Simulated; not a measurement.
# SiH₅ radical: search for a transition state

Aim: find the saddle point of a hydrogen abstraction that is to form H1–H3 and break H1–Si2, prove it by its vibrations, and relax downhill on both sides to see what it joins.

Method: PBE0-D4, def2-SVP first, then def2-TZVP; program: unnamed code, Gaussian basis.

### 1 Starting geometry

The guess: 6 atoms, charge 0, spin multiplicity 2.

Atoms are counted from 1 here; the program's logs count them from 0.

Bond lengths: Si2–H4 1.453 Å, Si2–H5 1.453 Å, Si2–H6 1.453 Å. Angles: H4–Si2–H5 113.6°, H4–Si2–H6 113.6°, H5–Si2–H6 113.6°.

As a file:

```xyz
6

H    -1.08440   -0.62760   -0.23570
Si    0.51350    0.29360    0.10720
H    -1.92140   -1.10190   -0.40500
H     0.38730    0.74200    1.48400
H     0.53710    1.37970   -0.85820
H     1.56800   -0.68580   -0.09230
```

Distances that are to change: H1–H3 0.98 Å, H1–Si2 1.88 Å.

### 2 Relaxing the guess with the reacting distances held

File hold/in.yaml:

```yaml
crystal:
  periodic: [false, false, false]
  atoms:
    - {symbol: H, position_ang: [-1.084400, -0.627600, -0.235700]}
    - {symbol: Si, position_ang: [0.513500, 0.293600, 0.107200]}
    - {symbol: H, position_ang: [-1.921400, -1.101900, -0.405000]}
    - {symbol: H, position_ang: [0.387300, 0.742000, 1.484000]}
    - {symbol: H, position_ang: [0.537100, 1.379700, -0.858200]}
    - {symbol: H, position_ang: [1.568000, -0.685800, -0.092300]}
basis:
  gaussian: {orbitals: def2-SVP}
magnetization: {spin_polarized: true, initial_magnetization: 1}
hamiltonian: {xc: pbe0, dispersion: d4}
relax: {f_tol: 0.08, max_steps: 120, escape_saddle: false, constraints: [{distance: [0, 2]}, {distance: [0, 1]}]}
```

On the command line:

```bash
$ dft run in.yaml --threads 2 --pin off --events-out ev --progress --plain --max-ram 4352MiB
```

After this run come: A starting Hessian; Saddle search in the small basis; Saddle search in triple zeta; Vibrations at the point found; Relaxing after a step of 0.30 Å one way along the mode; Relaxing after a step of 0.30 Å the other way along the mode.

Before running it: what results should come out? Wanted: imaginary mode; barrier from the start side; barrier from the end side; energy of the step; pairs that change; zero-point energy at the saddle.

**Answer**, as computed:

| quantity | value |
| --- | --- |
| imaginary mode | 695i cm⁻¹ |
| barrier from the start side | 2.3 kcal/mol |
| barrier from the end side | 14.9 kcal/mol |
| energy of the step | -12.6 kcal/mol |
| pairs that change | H1–H3 formed, H1–Si2 broken |
| zero-point energy at the saddle | 0.827 eV |

The point has a single imaginary mode (695i cm⁻¹), as a transition state must. Going downhill both ways gives the intended start and end. At PBE0-D4/def2-TZVP the electronic barrier is 2.3 kcal/mol, about 4 kT at 298 K, and the step runs 12.6 kcal/mol downhill. Lower complexes than these ends may exist.

Time and hardware: 8 timed runs behind this (inputs of 6 atoms) took 0.5 to 17 s of wall time each (median 9.8 s), on 2 threads of Arm Neoverse V2. Of these: PBE0-D4/def2-SVP (2 runs), 2.1 to 12 s each; PBE0-D4/def2-TZVP (2 runs), 8.5 to 11 s each; PBE0-D4/def2-TZVP vibrational analysis, 17 s. Each time covers all that its run computed. The hosts were shared with other jobs. The program was a development build.
